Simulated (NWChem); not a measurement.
Species: phenol (C₆H₆O); SMILES Oc1ccccc1

```xyz
13

O     -0.0738    -2.2975     0.0000
C     -0.0127    -0.9488     0.0000
C     -1.2195    -0.2400     0.0000
C     -1.2054     1.1507     0.0000
C      0.0010     1.8538     0.0000
C      1.2001     1.1444     0.0000
C      1.1988    -0.2495     0.0000
H      0.8201    -2.6556     0.0000
H     -2.1557    -0.8019     0.0000
H     -2.1537     1.6942     0.0000
H      0.0050     2.9457     0.0000
H      2.1540     1.6781     0.0000
H      2.1444    -0.8016     0.0000
```
Atoms are numbered in this order, from 1.

Computed with NWChem. Pople sets run with spherical d functions. Structure relaxed at the PBE0/def2-SVP level. COSMO at PBE/6-31G*, default radii, gas-phase geometry; f = (ε − 1)/ε scales the surface charges.

| row | f | electrostatic solvation energy (kcal/mol) |
|---|---|---|
| ε = 1.5 | 0.3333 | -2.05 |
| ε = 2.0 | 0.5000 | -3.15 |
| ε = 2.4 | 0.5833 | -3.71 |
| ε = 11.7 | 0.9145 | withheld |
| ε = 78.4 | 0.9872 | -6.65 |

### Question
Fit a straight line of the last column on the one before it, predict the withheld value, and compare with the run.

### Answer

1. Means of the 4 shown rows: x = 0.60095, y = -3.890. Slope Σ(x − x̄)(y − ȳ)/Σ(x − x̄)² = -1.636/0.2313 = -7.074; intercept 0.361.
2. The shown rows scatter about the line by 0.043 (root mean square); the largest residual is +0.06, at ε = 2.4.
3. At x = 0.9145 (ε = 11.7; inside the shown range) the line gives -6.11.
4. The run gives -6.10, +0.01 from the line, 0.2 times the scatter.
